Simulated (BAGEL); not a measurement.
# singlet C3H6N+: a chain of runs

Aim: a series of 9 runs (HF/cc-pVDZ, UHF/cc-pV(D+d)Z, HF/cc-pV(D+d)Z, UHF/cc-pVTZ, HF/cc-pVTZ, UHF/cc-pV(T+d)Z, HF/cc-pV(T+d)Z, HF/cc-pVQZ, and more) of C3H6N. 

Program for the calculation: BAGEL 1.2.2.

1 further run of the same task is left out (set aside as unsound or not needed).

## Step 1: Starting point

C3H6N+ has 10 atoms, charge +1, and is taken as a singlet. SMILES of the parent species: `C=C[N]C`. Geometry: relaxed at PBE0-D4/def2-TZVP. This is one conformer, not always the lowest. That shape belongs to the parent species and isn't relaxed for this state.

Bond lengths: C1–C2 1.387 Å, C2–N3 1.307 Å, N3–C4 1.430 Å, C1–H5 1.083 Å, C1–H6 1.082 Å, C2–H7 1.099 Å, C4–H8 1.096 Å, C4–H9 1.100 Å, C4–H10 1.096 Å. Some angles: C1–C2–N3 121.6°, C2–N3–C4 117.0°, C1–C2–H7 118.2°, N3–C2–H7 120.2°, C2–C1–H5 119.7°, C2–C1–H6 121.1°, N3–C4–H8 109.2°, N3–C4–H9 114.3°, N3–C4–H10 109.3°, H5–C1–H6 119.2°.

## Step 2: A single-point energy at HF/cc-pVDZ (density fitting with tzvpp-jkfit, property ionisation energy) (run 1)

File hf.json:

```json
{ "bagel" : [

{
  "title" : "molecule",
  "basis" : "cc-pvdz.json",
  "df_basis" : "tzvpp-jkfit",
  "angstrom" : "true",
  "geometry" : [
    { "atom" : "C", "xyz" : [      -0.942300,       1.415600,      -1.014000 ] },
    { "atom" : "C", "xyz" : [      -0.066500,       0.623700,      -0.287000 ] },
    { "atom" : "N", "xyz" : [      -0.374700,      -0.598000,       0.059400 ] },
    { "atom" : "C", "xyz" : [       0.601700,      -1.327700,       0.808000 ] },
    { "atom" : "H", "xyz" : [      -1.907200,       1.020500,      -1.305700 ] },
    { "atom" : "H", "xyz" : [      -0.678500,       2.426100,      -1.296900 ] },
    { "atom" : "H", "xyz" : [       0.905700,       1.049900,      -0.003400 ] },
    { "atom" : "H", "xyz" : [       0.855000,      -2.248100,       0.270500 ] },
    { "atom" : "H", "xyz" : [       1.526400,      -0.768300,       1.011300 ] },
    { "atom" : "H", "xyz" : [       0.163500,      -1.645000,       1.760800 ] }
  ]
},

{ "title" : "hf", "charge" : 1 },

{ "title" : "print", "file" : "orbitals.molden", "orbitals" : "true" }

]}
```

The basis set cc-pVDZ is read from a file made from the Basis Set Exchange's data (not shown).

Started as:

```sh
$ BAGEL_NUM_THREADS=1 BAGEL hf.json > hf.out
```

What it wrote:

```text
* using 1 threads per process

  ===============================================================
  ===============================================================

  *** Geometry ***

  { "atom" : "C", "xyz" : [     -1.780689,      2.675096,     -1.916182 ] },
  { "atom" : "C", "xyz" : [     -0.125667,      1.178622,     -0.542351 ] },
  { "atom" : "N", "xyz" : [     -0.708080,     -1.130056,      0.112250 ] },
  { "atom" : "C", "xyz" : [      1.137048,     -2.508989,      1.526899 ] },
  { "atom" : "H", "xyz" : [     -3.604086,      1.928466,     -2.467415 ] },
  { "atom" : "H", "xyz" : [     -1.282179,      4.584665,     -2.450786 ] },
  { "atom" : "H", "xyz" : [      1.711525,      1.984023,     -0.006425 ] },
  { "atom" : "H", "xyz" : [      1.615716,     -4.248293,      0.511171 ] },
  { "atom" : "H", "xyz" : [      2.884478,     -1.451877,      1.911080 ] },
  { "atom" : "H", "xyz" : [      0.308970,     -3.108599,      3.327430 ] },

  Number of auxiliary basis functions:      410

  Since a DF basis is specified, we compute 2- and 3-index integrals:
    o Being stored without compression. Storage requirement is 0.024 GB

  Number of basis functions:       86
  Number of electrons      :       31

    * METHOD: MOLECULE                             0.16

  *** RHF ***

  === Nuclear Repulsion ===
   111.8393518080

      * DIIS with orbital gradients will be used.

  === RHF iteration (cc-pvdz.json) ===
      0       -171.08310151          0.01223966           0.03
      1       -171.18271270          0.00677336           0.03
      2       -171.20376611          0.00266253           0.03
      3       -171.20856280          0.00050917           0.03
      4       -171.20885269          0.00024980           0.03
      5       -171.20892545          0.00006657           0.04
      6       -171.20893185          0.00002272           0.03
      7       -171.20893250          0.00001038           0.03
      8       -171.20893267          0.00000346           0.03
      9       -171.20893269          0.00000107           0.03
     10       -171.20893269          0.00000047           0.03
     11       -171.20893269          0.00000019           0.03
     12       -171.20893269          0.00000006           0.03
     13       -171.20893269          0.00000002           0.03
     14       -171.20893269          0.00000001           0.03
     15       -171.20893269          0.00000000           0.03
    * SCF iteration converged.

    * Permanent dipole moment:
           (    0.146890,    -1.084723,     0.503128) a.u.

    * METHOD: HF                                   0.64

    * METHOD: PRINT                                0.01

  ===============================================================
```

Run time: 0.97 s. Hardware: 1 thread of Arm Neoverse V2, shared host; peak memory 0.1 GiB.

## Step 3: Doublet neutral C3H6N: the energy at UHF/cc-pV(D+d)Z (density fitting with tzvpp-jkfit, property ionisation energy) (run 2)

File job.json:

```json
{ "bagel" : [

{
  "title" : "molecule",
  "basis" : "cc-pv_d+d_z.json",
  "df_basis" : "tzvpp-jkfit",
  "angstrom" : true,
  "geometry" : [
    { "atom" : "C", "xyz" : [   -0.942300,    1.415600,   -1.014000 ] },
    { "atom" : "C", "xyz" : [   -0.066500,    0.623700,   -0.287000 ] },
    { "atom" : "N", "xyz" : [   -0.374700,   -0.598000,    0.059400 ] },
    { "atom" : "C", "xyz" : [    0.601700,   -1.327700,    0.808000 ] },
    { "atom" : "H", "xyz" : [   -1.907200,    1.020500,   -1.305700 ] },
    { "atom" : "H", "xyz" : [   -0.678500,    2.426100,   -1.296900 ] },
    { "atom" : "H", "xyz" : [    0.905700,    1.049900,   -0.003400 ] },
    { "atom" : "H", "xyz" : [    0.855000,   -2.248100,    0.270500 ] },
    { "atom" : "H", "xyz" : [    1.526400,   -0.768300,    1.011300 ] },
    { "atom" : "H", "xyz" : [    0.163500,   -1.645000,    1.760800 ] }
  ]
},
{ "title" : "uhf", "nopen" : 1 },
{ "title" : "print", "file" : "orbitals.molden", "orbitals" : true }

]}
```

The basis set cc-pV(D+d)Z is read from a file made from the Basis Set Exchange's data (not shown).

Started as:

```sh
$ BAGEL_NUM_THREADS=1 BAGEL job.json > job.out
```

What it wrote:

```text
* using 1 threads per process

  ===============================================================
  ===============================================================

  *** Geometry ***

  { "atom" : "C", "xyz" : [     -1.780689,      2.675096,     -1.916182 ] },
  { "atom" : "C", "xyz" : [     -0.125667,      1.178622,     -0.542351 ] },
  { "atom" : "N", "xyz" : [     -0.708080,     -1.130056,      0.112250 ] },
  { "atom" : "C", "xyz" : [      1.137048,     -2.508989,      1.526899 ] },
  { "atom" : "H", "xyz" : [     -3.604086,      1.928466,     -2.467415 ] },
  { "atom" : "H", "xyz" : [     -1.282179,      4.584665,     -2.450786 ] },
  { "atom" : "H", "xyz" : [      1.711525,      1.984023,     -0.006425 ] },
  { "atom" : "H", "xyz" : [      1.615716,     -4.248293,      0.511171 ] },
  { "atom" : "H", "xyz" : [      2.884478,     -1.451877,      1.911080 ] },
  { "atom" : "H", "xyz" : [      0.308970,     -3.108599,      3.327430 ] },

  Number of auxiliary basis functions:      410

  Since a DF basis is specified, we compute 2- and 3-index integrals:
    o Being stored without compression. Storage requirement is 0.024 GB

  Number of basis functions:       86
  Number of electrons      :       31

    * METHOD: MOLECULE                             0.15

  *** Open-shell HF ***

  === Nuclear Repulsion ===
   111.8393518080

      * DIIS with orbital gradients will be used.

  === UHF iteration (cc-pv_d+d_z.json) ===
      0       -171.33455026          0.02741621           0.07
      1       -171.46611035          0.01502770           0.07
      2       -171.49241263          0.00882271           0.07
      3       -171.50626907          0.00162609           0.07
      4       -171.50958157          0.00055825           0.07
      5       -171.51101236          0.00038273           0.07
      6       -171.51225004          0.00020254           0.07
      7       -171.51246679          0.00009289           0.07
      8       -171.51247786          0.00004115           0.07
      9       -171.51248174          0.00001804           0.07
     10       -171.51248276          0.00000722           0.07
     11       -171.51248293          0.00000374           0.07
     12       -171.51248297          0.00000083           0.07
     13       -171.51248298          0.00000027           0.07
     14       -171.51248298          0.00000009           0.07
     15       -171.51248298          0.00000006           0.07
     16       -171.51248298          0.00000003           0.07
     17       -171.51248298          0.00000002           0.07
     18       -171.51248298          0.00000001           0.07
    * SCF iteration converged.

    * S^2 (UHF) is 0.9623

    * Permanent dipole moment:
           (   -0.457654,    -0.273925,    -0.104068) a.u.

    * METHOD: UHF                                  1.39

    * METHOD: PRINT                                0.01

  ===============================================================
```

Run time: 1.7 s. Hardware: 1 thread of Arm Neoverse V2, shared host; peak memory 0.1 GiB.

Runs 3 to 8 aren't shown in full; the table further down has their settings and results.

## Step 4: The energy at HF/cc-pV(Q+d)Z (density fitting with tzvpp-jkfit, property ionisation energy) (run 9)

File calc.json:

```json
{ "bagel": [

{
  "title": "molecule",
  "basis": "cc-pv_q+d_z.json",
  "df_basis": "tzvpp-jkfit",
  "angstrom": true,
  "geometry": [
    { "atom": "C", "xyz": [   -0.942300,    1.415600,   -1.014000 ] },
    { "atom": "C", "xyz": [   -0.066500,    0.623700,   -0.287000 ] },
    { "atom": "N", "xyz": [   -0.374700,   -0.598000,    0.059400 ] },
    { "atom": "C", "xyz": [    0.601700,   -1.327700,    0.808000 ] },
    { "atom": "H", "xyz": [   -1.907200,    1.020500,   -1.305700 ] },
    { "atom": "H", "xyz": [   -0.678500,    2.426100,   -1.296900 ] },
    { "atom": "H", "xyz": [    0.905700,    1.049900,   -0.003400 ] },
    { "atom": "H", "xyz": [    0.855000,   -2.248100,    0.270500 ] },
    { "atom": "H", "xyz": [    1.526400,   -0.768300,    1.011300 ] },
    { "atom": "H", "xyz": [    0.163500,   -1.645000,    1.760800 ] }
  ]
},
{
  "title": "hf",
  "charge": 1
},
{
  "title": "print",
  "file": "orbitals.molden",
  "orbitals": true
}

]}
```

The basis set cc-pV(Q+d)Z is read from a file made from the Basis Set Exchange's data (not shown).

Started as:

```sh
$ BAGEL_NUM_THREADS=1 BAGEL calc.json > calc.out
```

What it wrote:

```text
* using 1 threads per process

  ===============================================================
  ===============================================================

  *** Geometry ***

  { "atom" : "C", "xyz" : [     -1.780689,      2.675096,     -1.916182 ] },
  { "atom" : "C", "xyz" : [     -0.125667,      1.178622,     -0.542351 ] },
  { "atom" : "N", "xyz" : [     -0.708080,     -1.130056,      0.112250 ] },
  { "atom" : "C", "xyz" : [      1.137048,     -2.508989,      1.526899 ] },
  { "atom" : "H", "xyz" : [     -3.604086,      1.928466,     -2.467415 ] },
  { "atom" : "H", "xyz" : [     -1.282179,      4.584665,     -2.450786 ] },
  { "atom" : "H", "xyz" : [      1.711525,      1.984023,     -0.006425 ] },
  { "atom" : "H", "xyz" : [      1.615716,     -4.248293,      0.511171 ] },
  { "atom" : "H", "xyz" : [      2.884478,     -1.451877,      1.911080 ] },
  { "atom" : "H", "xyz" : [      0.308970,     -3.108599,      3.327430 ] },

  Number of auxiliary basis functions:      410

  Since a DF basis is specified, we compute 2- and 3-index integrals:
    o Being stored without compression. Storage requirement is 0.525 GB

  Number of basis functions:      400
  Number of electrons      :       31

    * METHOD: MOLECULE                             0.92

  *** RHF ***

  === Nuclear Repulsion ===
   111.8393518080

      * DIIS with orbital gradients will be used.

  === RHF iteration (cc-pv_q+d_z.json) ===
      0       -171.10676174          0.00812783           0.31
      1       -171.24368998          0.00303024           0.38
      2       -171.26106819          0.00125861           0.38
      3       -171.26460848          0.00044682           0.38
      4       -171.26508059          0.00014549           0.37
      5       -171.26516501          0.00004839           0.38
      6       -171.26517292          0.00001747           0.38
      7       -171.26517398          0.00000539           0.38
      8       -171.26517412          0.00000210           0.37
      9       -171.26517414          0.00000127           0.38
     10       -171.26517414          0.00000046           0.37
     11       -171.26517414          0.00000027           0.37
     12       -171.26517414          0.00000005           0.37
     13       -171.26517414          0.00000002           0.37
     14       -171.26517414          0.00000001           0.37
    * SCF iteration converged.

    * Permanent dipole moment:
           (    0.130727,    -1.104211,     0.503467) a.u.

    * METHOD: HF                                   6.31

    * METHOD: PRINT                                0.26

  ===============================================================
```

Wall time 7.8 s (1 thread of Arm Neoverse V2, shared host); peak memory 0.7 GiB.

## Step 5: All runs side by side

```
run                                                                           level  integral approximation  partner  energy (Eh)  HOMO energy (eV)  LUMO energy (eV)  HOMO–LUMO gap (eV)  wall time
  1       HF/cc-pVDZ (density fitting with tzvpp-jkfit, property ionisation energy)             tzvpp-jkfit   cation  -171.208933            -17.94             -6.46               11.47     0.97 s
  2  UHF/cc-pV(D+d)Z (density fitting with tzvpp-jkfit, property ionisation energy)             tzvpp-jkfit     base  -171.512483                 –                 –                   –      1.7 s
  3   HF/cc-pV(D+d)Z (density fitting with tzvpp-jkfit, property ionisation energy)             tzvpp-jkfit   cation  -171.208933            -17.94             -6.46               11.47     0.94 s
  4      UHF/cc-pVTZ (density fitting with tzvpp-jkfit, property ionisation energy)             tzvpp-jkfit     base  -171.560044                 –                 –                   –      5.7 s
  5       HF/cc-pVTZ (density fitting with tzvpp-jkfit, property ionisation energy)             tzvpp-jkfit   cation  -171.254283            -17.95             -6.50               11.44      2.5 s
  6  UHF/cc-pV(T+d)Z (density fitting with tzvpp-jkfit, property ionisation energy)             tzvpp-jkfit     base  -171.560044                 –                 –                   –      5.7 s
  7   HF/cc-pV(T+d)Z (density fitting with tzvpp-jkfit, property ionisation energy)             tzvpp-jkfit   cation  -171.254283            -17.95             -6.50               11.44      2.6 s
  8       HF/cc-pVQZ (density fitting with qzvpp-jkfit, property ionisation energy)             qzvpp-jkfit   cation  -171.265174            -17.95             -6.52               11.43      8.1 s
  9   HF/cc-pV(Q+d)Z (density fitting with tzvpp-jkfit, property ionisation energy)             tzvpp-jkfit   cation  -171.265174            -17.95             -6.52               11.43      7.8 s
```

## Step 6: What came out

| quantity | value |
| --- | --- |
| run 9, HF/cc-pV(Q+d)Z: total energy | -171.26517 Eh |
| run 9, HF/cc-pV(Q+d)Z: HOMO energy | -17.95 eV |
| run 9, HF/cc-pV(Q+d)Z: LUMO energy | -6.52 eV |
| run 9, HF/cc-pV(Q+d)Z: HOMO–LUMO gap | 11.43 eV |
| vertical ionisation energy (to the singlet cation), UHF/cc-pV(D+d)Z | 8.260 eV |
| vertical ionisation energy (to the singlet cation), UHF/cc-pVTZ | 8.320 eV |
| vertical ionisation energy (to the singlet cation), UHF/cc-pV(T+d)Z | 8.320 eV |

In words: At UHF/cc-pV(D+d)Z: the vertical ionisation energy comes to 8.26 eV (190 kcal/mol). Only the singlet of the ionised species was computed; a triplet could lie lower. At UHF/cc-pVTZ: removing an electron at fixed nuclei costs 8.32 eV (803 kJ/mol). At UHF/cc-pV(T+d)Z: removing an electron at fixed nuclei costs 8.32 eV (803 kJ/mol). Over runs 1, 3, 5, 7, 8, 9 the HOMO–LUMO gap runs from 11.43 eV (HF/cc-pVQZ) to 11.47 eV (HF/cc-pVDZ). Spin contamination of the reference: run 4 ⟨S²⟩ = 0.96, run 6 ⟨S²⟩ = 0.96, run 2 ⟨S²⟩ = 0.96. All runs together took 36 s, the longest 8.1 s.
